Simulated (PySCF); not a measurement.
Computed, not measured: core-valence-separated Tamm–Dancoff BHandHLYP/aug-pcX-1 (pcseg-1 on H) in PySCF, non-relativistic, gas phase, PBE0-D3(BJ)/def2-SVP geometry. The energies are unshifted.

Main lines of an unknown, eV (oscillator strength): C K: 285.1 (0.088), 286.0 (0.014), 286.3 (0.027), 286.3 (0.022), 286.9 (0.030); O K: 529.6 (0.045), 533.3 (0.024), 533.4 (0.019), 535.4 (0.007). Listed: the first five lines at most of each edge with a tenth or more of its strongest line's intensity; roots within 0.03 eV on the same or equivalent atoms are summed. Only the lowest roots were sought, and the top ones are left out.

Question: Which candidate gives them?
A. `OC1COC1`
B. `CO[C@H]1CO1`
C. `C(C)C(=O)O`

Answer: C. 

- `CCC(=O)O`: C K: 285.1 (0.088), 286.0 (0.014), 286.3 (0.027), 286.3 (0.022), 286.9 (0.030); O K: 529.6 (0.045), 533.3 (0.024), 533.4 (0.019), 535.4 (0.007). First C line listed at 285.1 eV, hole on the carboxylic acid carbon (1s→π*); first O line listed at 529.6 eV, hole on the acid carbonyl oxygen (1s→π*).
- `CO[C@H]1CO1`: C K: 286.4 (0.048), 286.8 (0.029), 287.2 (0.012), 287.2 (0.012), 287.5 (0.035); O K: 533.0 (0.040), 534.0 (0.035), 534.1 (0.021), 534.9 (0.005), 535.2 (0.007). First C line listed at 286.4 eV, hole on the sp3 carbon bound to oxygen; first O line listed at 533.0 eV, hole on the epoxide oxygen.
- `OC1COC1`: C K: 286.4 (0.081), 287.0 (0.034), 287.0 (0.028), 287.3 (0.060), 287.6 (0.021); O K: 532.4 (0.024), 532.9 (0.013), 533.8 (0.039), 534.3 (0.008), 534.7 (0.008). First C line listed at 286.4 eV, hole on the sp3 carbon bound to oxygen; first O line listed at 532.4 eV, hole on the alcohol oxygen.

One conformer each; other structures than these candidates weren't tested.

Conformer computed: `[CH3:1][CH2:2][C:3](=[O:4])[OH:5]`: C1–C2–C3–O4 1°, H–O5–C3–C2 180°.

Time and hardware: 3 timed runs behind this (inputs of 11 atoms) needed 8.8 to 36 s of wall time each, on one thread of Arm Neoverse V2 (where recorded). Some hosts were shared with other jobs, which can slow a run.
